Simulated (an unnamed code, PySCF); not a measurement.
Molecule: sum formula BHF₂, charge 0, multiplicity 1. 
Geometry from a B3LYP-D3(BJ)/def2-TZVP (unnamed code) optimisation:
```xyz
4

B     -0.0358     0.4575    -0.0086
F      1.1436    -0.1299     0.0131
F     -1.1094    -0.3065    -0.0048
H     -0.1284     1.6405    -0.0310
```
Charge 0, spin multiplicity 1.

Total electronic energies in hartree. Correlated levels leave the core frozen unless marked. Spin-orbit coupling is left out. No relativistic terms. CBS marks a two-point X^-3 extrapolation of the correlation energy; Hartree-Fock from the larger set.

```tsv
level	program	energy (Eh)
HF/6-31G*	unnamed code	-224.26208
HF/aug-cc-pVDZ	unnamed code	-224.28131
RI-HF/cc-pVTZ	unnamed code	-224.35361
PBE-D4/def2-TZVPD	unnamed code + dftd4	-225.11661
revPBE-D4/def2-TZVPD	unnamed code + dftd4	-225.27417
TPSS-D4/def2-TZVPD	PySCF + dftd4	-225.36954
B3LYP-D3(BJ)/def2-TZVPD	unnamed code + dftd3	-225.35948
B3LYP/def2-TZVPD	PySCF	-225.35775
PBE0-D3(BJ)/def2-TZVP	unnamed code + dftd3	-225.12140
PW6B95/def2-TZVPD	PySCF	-225.59609
wB97M-V/def2-TZVPD	unnamed code	-225.29049
RPA@PBE/cc-pVTZ	unnamed code	-225.23484
MP2/cc-pVTZ	unnamed code	-224.95433
MP2/cc-pwCVTZ	unnamed code	-224.97135
MP2/CBS(cc-pVTZ,cc-pVQZ)	unnamed code	-225.0654
RI-MP2/aug-cc-pVQZ	unnamed code	-225.03294
SCS-MP2/cc-pVDZ	unnamed code	-224.70994
CCSD/STO-3G	unnamed code	-221.22989
CCSD/6-31G*	unnamed code	-224.68755
CCSD/CBS(cc-pVTZ,cc-pVQZ)	unnamed code	-225.0650
CCSD(T)/6-31G	unnamed code	-224.49432
CCSD(T)/cc-pVDZ	PySCF	-224.74382
CCSD(T)/CBS(aug-cc-pVTZ,aug-cc-pVQZ)	unnamed code	-225.0880
```

Totals of different functionals don't rank their quality; only differences between species are comparable.
